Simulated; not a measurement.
α-phase Ga

All values below come from PBE (PAW).

Settings: plane-wave cutoff 520 eV, 16×16×14 k mesh (along the axes of the cell as run), Fermi–Dirac smearing of a width set by the program, scalar-relativistic PAW data made under PBE.

Cell (relaxed at this level):

```cif
data_Ga8
_chemical_formula_sum 'Ga8'
_space_group_name_H-M_alt 'Cmce'
_space_group_IT_number 64
_space_group_name_Hall '-C 2ac 2'
_cell_length_a 4.57268
_cell_length_b 7.74618
_cell_length_c 4.58385
_cell_angle_alpha 90.000
_cell_angle_beta 90.000
_cell_angle_gamma 90.000
loop_
_atom_site_label
_atom_site_type_symbol
_atom_site_symmetry_multiplicity
_atom_site_Wyckoff_symbol
_atom_site_fract_x
_atom_site_fract_y
_atom_site_fract_z
_atom_site_occupancy
Ga1 Ga 8 f 0.00000 0.15614 0.08227 1
```
(The calculation used a cell of 4 atoms; values per cell refer to that cell.)

```
Quantity                                     Value
----------------------------------------  --------
elastic constant C11                      75.5 GPa
elastic constant C12                      26.3 GPa
elastic constant C13                      39.1 GPa
elastic constant C22                       107 GPa
elastic constant C23                      21.5 GPa
elastic constant C33                      80.9 GPa
elastic constant C44                      35.9 GPa
elastic constant C55                      32.3 GPa
elastic constant C66                      28.3 GPa
Voigt–Reuss–Hill bulk modulus             48.4 GPa
polycrystal shear modulus (Hill average)  30.1 GPa
Young modulus                             74.8 GPa
Poisson ratio                                0.243
```

Elastic constants are with the ions relaxed.

Cost on a shared machine: about 120 core-minutes (a rough figure).
